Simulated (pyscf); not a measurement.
Optimised with ωB97X-D3(BJ)/def2-SVP in PySCF.

Question: PBE/def2-TZVP puts the barrier of `[NH3]` + `[Cl][HfH]([Cl])[Cl]` -> `[NH2][Hf]([Cl])([Cl])[Cl]` + `[H][H]` (four-centre exchange; singlet surface; H–N, H–Hf broken, Hf–N, H–H formed) at -1.3 kJ/mol and the reaction energy at -99.7 kJ/mol, from the separated reactants. What do B3LYP-D3(BJ)/def2-TZVP, M06-2X/def2-TZVP, ωB97M-D3(BJ)/def2-TZVP give on the same structures?

Answer: B3LYP-D3(BJ): ΔE‡ = 8.3 kJ/mol, ΔE = -103.1 kJ/mol; M06-2X: ΔE‡ = 10.4 kJ/mol, ΔE = -109.7 kJ/mol; ωB97M-D3(BJ): ΔE‡ = 15.6 kJ/mol, ΔE = -97.1 kJ/mol. PBE's barrier lies under all of them, by 9.6 to 17.0 kJ/mol. Its reaction energy lies among theirs. Low barriers are usual for a GGA, whose delocalisation error favours stretched bonds. On the reactant side the descent ends in an adduct with a Hf–N contact (not fully relaxed), 124.4 kJ/mol under the separated species and 125.5 kJ/mol under the saddle at ωB97X-D3(BJ)/def2-TZVP. At PBE the saddle lies under the separated reactants, which points to a path from their complex (located at ωB97X-D3(BJ) alone). What is counted as formed (Hf–N) is already present as a longer contact in the reactant adduct; forming that adduct is a step of its own. At the saddle there is also a short H–Hf contact that neither side keeps. At ωB97X-D3(BJ)/def2-TZVP the barrier from the zero used here is 1.1 kJ/mol. This is the saddle that the search found; another between the same sides may lie lower. Elements past Kr carry the def2 core potentials, without spin-orbit coupling.
